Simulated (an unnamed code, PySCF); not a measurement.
Atom: aluminum atom, Al, net charge 0, doublet state.

Quantity: ionisation energy (to the singlet state of charge +1; each state is the SCF solution reached for its spin), in eV. Correlated levels leave the core frozen unless marked. Open shells are spin-unrestricted. No spin-orbit coupling. No relativistic terms. Basis-set limits of correlation are two-point, X^-3; Hartree-Fock from the larger set.

CCSD(T)/CBS(aug-cc-pV(T+d)Z,aug-cc-pV(Q+d)Z) (unnamed code) gives 5.97 eV.

Problem. Another calculation gave 5.93 eV. Which level was it?
(A) PBE0/def2-TZVPD (unnamed code)
(B) wB97X-V/def2-TZVPD (unnamed code)
(C) M06-2X/def2-TZVPD (PySCF)

Solution. B, wB97X-V/def2-TZVPD (unnamed code). The others give 6.08 (PBE0), 5.75 (M06-2X) eV.
